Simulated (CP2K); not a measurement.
# C2HF2 (SMILES [CH]=C(F)F) at U-revPBE-D3(BJ)/TZV2P-MOLOPT-PBE-GTH (core potential)

Aim: the vertical ionisation energy of C2HF2 at U-revPBE-D3(BJ)/TZV2P-MOLOPT-PBE-GTH (core potential), from 2 runs. 

The results are computed with CP2K 2026.2.

1 further run of the same task is left out (set aside as unsound or not needed).

**1. Starting point**

C2HF2: 5 atoms, total charge 0, spin state doublet. SMILES: `[CH]=C(F)F`. The shape is that of a PBE0-D4/def2-TZVP optimisation.

Bond lengths: C1–C2 1.301 Å, C2–F3 1.313 Å, C2–F4 1.320 Å, C1–H5 1.072 Å. Angles: C1–C2–F3 125.0°, C1–C2–F4 125.4°, F3–C2–F4 109.6°, C2–C1–H5 140.6°.

**2. A single-point energy at U-revPBE-D3(BJ)/TZV2P-MOLOPT-PBE-GTH (core potential)**

molecule.inp reads:

```
&GLOBAL
    PROJECT_NAME molecule
    RUN_TYPE ENERGY
    PRINT_LEVEL MEDIUM
&END
&FORCE_EVAL
    METHOD QS
    &DFT
        BASIS_SET_FILE_NAME BASIS_MOLOPT_UZH
        POTENTIAL_FILE_NAME POTENTIAL_UZH
        CHARGE 0
        MULTIPLICITY 2
        SPIN_POLARIZED T
        &QS
            METHOD GPW
            EPS_DEFAULT 1.0E-10
        &END
        # plane-wave cutoff in Ry
        &MGRID
            CUTOFF 400
            REL_CUTOFF 50
            NGRIDS 4
        &END
        &POISSON
            PERIODIC NONE
            POISSON_SOLVER MULTIPOLE
        &END
        &SCF
            SCF_GUESS ATOMIC
            EPS_SCF 1.0E-06
            MAX_SCF 40
            &OT ON
                MINIMIZER DIIS
                PRECONDITIONER FULL_ALL
            &END
            &OUTER_SCF
                EPS_SCF 1.0E-06
                MAX_SCF 10
            &END
        &END
        # exchange and correlation
        &XC
            &XC_FUNCTIONAL
                &PBE
                    PARAMETRIZATION REVPBE
                &END
            &END
            &VDW_POTENTIAL
                POTENTIAL_TYPE PAIR_POTENTIAL
                &PAIR_POTENTIAL
                    TYPE DFTD3(BJ)
                    PARAMETER_FILE_NAME dftd3.dat
                    REFERENCE_FUNCTIONAL revPBE
                    R_CUTOFF 15
                &END
            &END
        &END
        &PRINT
            &MOMENTS
                PERIODIC F
                REFERENCE COM
                MAX_MOMENT 1
            &END
            &MO_CUBES
                NLUMO 3
                NHOMO -1
                WRITE_CUBE F
            &END
            &HIRSHFELD OFF
            &END
        &END
    &END
    &SUBSYS
        # vacuum box
        &CELL
            ABC [angstrom] 8.7 9.9 8.5
            PERIODIC NONE
        &END
        &COORD
            C      4.118200     5.717050     4.050550
            C      4.310000     4.438250     4.190050
            F      5.190200     3.892650     4.997950
            F      3.653800     3.491150     3.545150
            H      3.509800     6.408850     3.502050
        &END
        &KIND C
            BASIS_SET TZV2P-MOLOPT-PBE-GTH-q4
            POTENTIAL GTH-PBE-q4
        &END
        &KIND F
            BASIS_SET TZV2P-MOLOPT-PBE-GTH-q7
            POTENTIAL GTH-PBE-q7
        &END
        &KIND H
            BASIS_SET TZV2P-MOLOPT-PBE-GTH-q1
            POTENTIAL GTH-PBE-q1
        &END
    &END
&END
```

Command:

```console
$ OMP_NUM_THREADS=1 cp2k.psmp -i molecule.inp > molecule.out 2>&1
```

The program printed:

```text
CP2K| version string:                                       CP2K version 2026.2
[...]
 GLOBAL| Method name                                                        CP2K
[...]
 GLOBAL| Run type                                                         ENERGY
[...]
 DFT| Spin unrestricted (spin-polarized) Kohn-Sham calculation               UKS
 DFT| Multiplicity                                                             2
[...]
 DFT| Charge                                                                   0
[...]
 FUNCTIONAL| PBE:
[...]
 QS| Method:                                                                 GPW
[...]
 QS| Density cutoff [a.u.]:                                                200.0
[...]
 QS| Relative density cutoff [a.u.]:                                        25.0
[...]
                             - Atoms:                                          5
[...]
                             - Spherical basis functions:                    130
[...]
 Number of electrons:                                                         12
[...]
     1 OT DIIS     0.15E+00    1.1     0.06862777       -57.9975301177 -5.80E+01
[...]
    30 OT DIIS     0.15E+00    1.2     0.00000087       -60.3985021734 -1.81E-09
  *** SCF run converged in    30 steps ***
[...]
  Overlap energy of the core charge distribution:               0.00000238273701
  Self energy of the core charge distribution:               -156.77629505383575
  Core Hamiltonian energy:                                     45.11094292475916
  Hartree energy:                                              64.44235064264905
  Exchange-correlation energy:                                -13.16986212310855
  Dispersion energy:                                           -0.00564094664429
  Total energy:                                               -60.39850217344337
[...]
                     Mulliken Population Analysis
 #  Atom  Element  Kind  Atomic population (alpha,beta) Net charge  Spin moment
       1     C        1         2.522645     1.469926     0.007429     1.052719
       2     C        1         1.747865     1.817683     0.434452    -0.069818
       3     F        2         3.623962     3.614036    -0.237998     0.009927
       4     F        2         3.637403     3.605774    -0.243177     0.031628
       5     H        3         0.468125     0.492581     0.039294    -0.024455
 # Total charge and spin       12.000000    11.000000     0.000000     1.000000
[...]
  Dipole moment [Debye]
    X= -0.5190054E+00 Y=  0.8756549E+00 Z= -0.4601801E+00  Total=      1.1170961
[...]
 WARNING : did not converge in ot_eigensolver
 number of iterations          299  exceeded maximum
 current gradient / target gradient   2.4478051743713724E-004  /    1.0000000000000001E-005
[...]
 WARNING : did not converge in ot_eigensolver
 number of iterations          299  exceeded maximum
 current gradient / target gradient   3.8328561989346455E-004  /    1.0000000000000001E-005
[...]
 HOMO - LUMO gap [eV] :    2.541143
 ENERGY| Total FORCE_EVAL ( QS ) energy [hartree]            -60.398502173443369
[...]
```

Wall time 38 s (1 thread of Arm Neoverse V2, shared host); peak memory 0.78 GiB.

**3. The singlet cation, same level**

molecule.xyz reads:

```xyz
5

C     -0.028200     0.912700    -0.014900
C      0.163600    -0.366100     0.124600
F      1.043800    -0.911700     0.932500
F     -0.492600    -1.313200    -0.520300
H     -0.636600     1.604500    -0.563400
```

molecule.inp reads:

```
&FORCE_EVAL
 METHOD QS
 &DFT
  BASIS_SET_FILE_NAME BASIS_MOLOPT_UZH
  POTENTIAL_FILE_NAME POTENTIAL_UZH
  CHARGE 1
  MULTIPLICITY 1
  &QS
   METHOD GPW
   EPS_DEFAULT 1.0E-10
  &END QS
  &MGRID
   CUTOFF 400
   REL_CUTOFF 50
   NGRIDS 4
  &END MGRID
  &POISSON
   PERIODIC NONE
   POISSON_SOLVER MULTIPOLE
  &END POISSON
  &SCF
   SCF_GUESS ATOMIC
   EPS_SCF 1.0E-06
   MAX_SCF 30
   &OT ON
    MINIMIZER CG
    PRECONDITIONER FULL_ALL
   &END OT
   &OUTER_SCF
    EPS_SCF 1.0E-06
    MAX_SCF 8
   &END OUTER_SCF
  &END SCF
  &XC
   &XC_FUNCTIONAL
    &PBE
     PARAMETRIZATION REVPBE
    &END PBE
   &END XC_FUNCTIONAL
   &VDW_POTENTIAL
    POTENTIAL_TYPE PAIR_POTENTIAL
    &PAIR_POTENTIAL
     TYPE DFTD3(BJ)
     PARAMETER_FILE_NAME dftd3.dat
     REFERENCE_FUNCTIONAL revPBE
     R_CUTOFF 15
    &END PAIR_POTENTIAL
   &END VDW_POTENTIAL
  &END XC
  &PRINT
   &MOMENTS
    PERIODIC F
    REFERENCE COM
    MAX_MOMENT 1
   &END MOMENTS
   &MO_CUBES
    NLUMO 3
    NHOMO -1
    WRITE_CUBE F
   &END MO_CUBES
   &HIRSHFELD OFF
   &END HIRSHFELD
  &END PRINT
 &END DFT
 &SUBSYS
  &CELL
   ABC [angstrom] 8.7 9.9 8.5
   PERIODIC NONE
  &END CELL
  &TOPOLOGY
   COORD_FILE_NAME molecule.xyz
   COORD_FILE_FORMAT XYZ
   &CENTER_COORDINATES
   &END CENTER_COORDINATES
  &END TOPOLOGY
  &KIND C
   BASIS_SET TZV2P-MOLOPT-PBE-GTH-q4
   POTENTIAL GTH-PBE-q4
  &END KIND
  &KIND F
   BASIS_SET TZV2P-MOLOPT-PBE-GTH-q7
   POTENTIAL GTH-PBE-q7
  &END KIND
  &KIND H
   BASIS_SET TZV2P-MOLOPT-PBE-GTH-q1
   POTENTIAL GTH-PBE-q1
  &END KIND
 &END SUBSYS
&END FORCE_EVAL

&GLOBAL
 PROJECT molecule
 RUN_TYPE ENERGY
 PRINT_LEVEL MEDIUM
&END GLOBAL
```

Command:

```console
$ OMP_NUM_THREADS=1 cp2k.psmp -i molecule.inp > molecule.out 2>&1
```

The program printed, cut to the lines that bear on the results:

```text
CP2K| version string:                                       CP2K version 2026.2
[...]
 GLOBAL| Method name                                                        CP2K
[...]
 GLOBAL| Run type                                                         ENERGY
[...]
 DFT| Spin restricted Kohn-Sham (RKS) calculation                            RKS
 DFT| Multiplicity                                                             1
[...]
 DFT| Charge                                                                   1
[...]
 FUNCTIONAL| PBE:
[...]
 QS| Method:                                                                 GPW
[...]
 QS| Density cutoff [a.u.]:                                                200.0
[...]
 QS| Relative density cutoff [a.u.]:                                        25.0
[...]
                             - Atoms:                                          5
[...]
                             - Spherical basis functions:                    130
[...]
 Number of electrons:                                                         22
[...]
     1 OT CG       0.15E+00    0.7     0.16483999       -57.2623123552 -5.73E+01
[...]
     6 OT CG       0.43E+00    0.7     0.00000085       -59.9904731687 -3.45E-10
  *** SCF run converged in     6 steps ***
[...]
  Overlap energy of the core charge distribution:               0.00000238273701
  Self energy of the core charge distribution:               -156.77629505383575
  Core Hamiltonian energy:                                     44.44829753059717
  Hartree energy:                                              65.11152046108437
  Exchange-correlation energy:                                -12.76835754259051
  Dispersion energy:                                           -0.00564094664429
  Total energy:                                               -59.99047316865200
[...]
                     Mulliken Population Analysis
 #  Atom  Element  Kind  Atomic population                           Net charge
       1     C        1          3.642174                              0.357826
       2     C        1          3.349734                              0.650266
       3     F        2          7.134054                             -0.134054
[...]
  Dipole moment [Debye]
    X= -0.1037753E+01 Y=  0.4883256E+01 Z= -0.8205181E+00  Total=      5.0592852
[...]
 HOMO - LUMO gap [eV] :    0.391054
 ENERGY| Total FORCE_EVAL ( QS ) energy [hartree]            -59.990473168652002
[...]
```

It took 42 s on 1 thread of Arm Neoverse V2, shared host; peak memory 0.63 GiB.

**4. Results**

Level: U-revPBE-D3(BJ)/TZV2P-MOLOPT-PBE-GTH (core potential).

| quantity | value |
| --- | --- |
| doublet C2HF2: total energy | -60.39850 Eh |
| doublet C2HF2: dipole moment | 1.12 D |
| doublet C2HF2: HOMO energy (highest over α and β) | -6.46 eV |
| doublet C2HF2: LUMO energy (lowest over α and β) | -3.92 eV |
| doublet C2HF2: dispersion energy | -14.81 kJ/mol |
| doublet C2HF2: ⟨S²⟩ | 0.759 |
| singlet cation: total energy | -59.99047 Eh |
| singlet cation: HOMO energy | -15.19 eV |
| singlet cation: LUMO energy | -14.80 eV |
| singlet cation: HOMO–LUMO gap | 0.39 eV |
| singlet cation: dispersion energy | -14.81 kJ/mol |
| vertical ionisation energy (to the singlet cation) | 11.103 eV |

What this shows: Removing an electron at fixed nuclei costs 11.10 eV (1071 kJ/mol). Only the singlet of the ionised species was computed; a triplet could lie lower.
